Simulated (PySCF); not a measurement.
Compound: 1,2-hexadiene, C₆H₁₀.
Cartesian coordinates in Å at the PBE0-D3(BJ)/def2-SVP level; atoms count from 1:
```xyz
16
C6H10 angstrom
C      3.2863    0.1760   -0.1771
C      2.1880   -0.0662    0.4921
C      1.0847   -0.2983    1.1594
C     -0.2474    0.3398    0.8793
C     -1.2959   -0.6626    0.3995
C     -2.6561   -0.0289    0.1565
H      3.9828    0.9623    0.1339
H      3.5475   -0.4029   -1.0696
H      1.1231   -1.0361    1.9730
H     -0.6122    0.8269    1.8019
H     -0.1240    1.1398    0.1318
H     -0.9308   -1.1432   -0.5238
H     -1.3885   -1.4738    1.1427
H     -3.3887   -0.7687   -0.1999
H     -3.0591    0.4215    1.0778
H     -2.5955    0.7699   -0.6000
```

The closed-shell ground state was solved at several levels (PySCF, density fitting, gas phase, non-relativistic).

```
             level  basis functions  total energy (Eh)  HOMO (eV)  LUMO (eV)  gap (eV)  dipole (D)
    B97-D/pcSseg-1              152          -234.3900      -6.00      -0.53      5.47        0.51
     PBE0/pcSseg-1              152          -234.2750      -7.21       0.38      7.59        0.48
      KT3/pcSseg-1              152          -238.4280      -6.08      -0.59      5.49        0.49
     PBE0/def2-SVP              134          -234.1385      -7.13       0.54      7.67        0.47
      KT2/pcSseg-1              152          -238.7238      -6.08      -0.63      5.45        0.48
PBE0/6-311+G(2d,p)              222          -234.3699      -7.18       0.06      7.24        0.52
       PBE0/6-31G*              104          -234.2999      -6.93       0.86      7.79        0.44
BHandHLYP/pcSseg-1              152          -234.4116      -8.22       1.46      9.68        0.46
       PBE0/STO-3G               40          -231.4953      -5.39       3.69      9.08        0.42
    PBE0/def2-TZVP              246          -234.3876      -7.17       0.32      7.49        0.51
    B3LYP/pcSseg-1              152          -234.5825      -6.99       0.15      7.14        0.47
```

Task: Estimate the row for wB97X-D/pcSseg-1, a basis of 152 functions; the other rows only guide the guess.

Result: Total energy -234.4876 Eh, HOMO -9.06 eV, LUMO 2.18 eV, gap 11.24 eV, dipole 0.47 D.

Task: Over all these levels, which gives the widest orbital gap and which the narrowest?

Result: wB97X-D/pcSseg-1 (range-separated hybrid) has the widest, 11.24 eV, and KT2/pcSseg-1 (GGA) the narrowest, 5.45 eV. The two share the basis. From the narrowest to the widest the HOMO moves by -2.98 eV and the LUMO by +2.81 eV.

Task: How much does the basis alone move the frontier levels among the 6 PBE0 rows?

Result: The HOMO by 1.82 eV and the LUMO by 3.63 eV. By rising basis size (HOMO, LUMO in eV): STO-3G -5.39, 3.69; 6-31G* -6.93, 0.86; def2-SVP -7.13, 0.54; pcSseg-1 -7.21, 0.38; 6-311+G(2d,p) -7.18, 0.06; def2-TZVP -7.17, 0.32.

Task: In the pcSseg-1 basis, how does the gap go with the fixed share of exact exchange?

Result: KT2 (0 %) 5.45 eV; B97-D (0 %) 5.47 eV; KT3 (0 %) 5.49 eV; B3LYP (20 %) 7.14 eV; PBE0 (25 %) 7.59 eV; BHandHLYP (50 %) 9.68 eV. Each rise in the share widens the gap here.

Task: How far do the dipole and the HOMO energy spread over the levels?

Result: The dipole runs from 0.42 to 0.52 D (mean 0.47 D) and the HOMO from -9.06 to -5.39 eV.

One conformer stands for the species.

The pairwise dispersion term of B97-D and wB97X-D wasn't added to the energies; at a given geometry it leaves orbitals and properties as they are.

Time and hardware: 12 timed runs behind this (inputs of 16 atoms) took 2.4 to 24 s of wall time each (median 16 s), on one thread (processor not recorded). For example: PBE0/STO-3G NMR shielding, 2.4 s; PBE0/def2-SVP NMR shielding, 9.2 s; B3LYP/pcSseg-1 NMR shielding, 15 s; PBE0/6-311+G(2d,p) NMR shielding, 19 s; B97-D/pcSseg-1 NMR shielding, 23 s; PBE0/def2-TZVP NMR shielding, 24 s. The times give a sense of scale, and aren't a controlled comparison.
